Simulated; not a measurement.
The same path of CH5B + H3P (11 atoms, charge 0, multiplicity 1) was run twice with different band settings. Lost on the way: B1–C2, P8–H11. Made: B1–P8, C2–H11.

Computed with RKS B3LYP-D4/6-31G*.

Relaxed end points:

```xyz
11
Properties=species:S:1:pos:R:3
B 0.026 0.110 0.387
C 0.086 0.452 1.910
H -0.831 0.239 2.470
H 0.949 0.031 2.439
H 0.218 1.550 1.946
H 1.030 -0.062 -0.244
H -1.015 0.110 -0.206
P -0.237 -3.360 0.609
H -0.661 -2.668 -0.561
H 1.007 -2.669 0.674
H -0.891 -2.452 1.491
```

```xyz
11
Properties=species:S:1:pos:R:3
B 0.204 -0.864 -0.458
C -0.267 0.367 2.781
H -0.856 0.905 3.529
H 0.785 0.358 3.080
H -0.366 0.869 1.813
H 1.252 -0.325 -0.278
H -0.754 -0.226 -0.768
P 0.007 -2.679 -0.020
H -0.895 -3.179 -0.989
H 1.202 -3.283 -0.475
H -0.632 -0.661 2.699
```

Common settings: movable images 7; climbing image yes; spring 5.0 eV/Å²; optimiser quadratic models (default); force threshold 0.05 eV/Å; iteration limit 60; end points relaxed.

| run | start path |
| --- | --- |
| 1 | through a guess of the saddle point |
| 2 | straight line |

Task: What does each run give, and how far can it be trusted?

Result: Run 1: converged after 29 iterations, highest image 1.155 eV above the first end. A vibrational analysis at the climbing image gives one clearly imaginary mode, 1031i cm⁻¹: a first-order saddle point.
Run 2: converged after 17 iterations, highest image 1.156 eV above the first end. Another band between the same ends (7 images) ends at a top of the same energy, where a vibrational analysis finds 1 clearly imaginary mode.
The orbitals stay closed-shell, which can raise the energy where a bond breaks towards radicals; this wasn't checked here.

Wall-clock times: B3LYP-D4/6-31G* relaxation (2 runs, 11 atoms), 32 to 63 s each; B3LYP-D4/6-31G* vibrational analysis, 2.1 min; B3LYP-D4/6-31G* path search (2 runs, 11 atoms), 5.4 to 8.5 min each. They ran on one thread of Arm Neoverse V1. Launch command: `dft run input.yaml --threads 1 --pin off --max-ram 2048MiB --backend cpu --events-out ev --progress --plain --runs-dir out`. The times give a sense of scale, and aren't a controlled comparison. The hosts were shared, so the times are rough. The program was a development build.
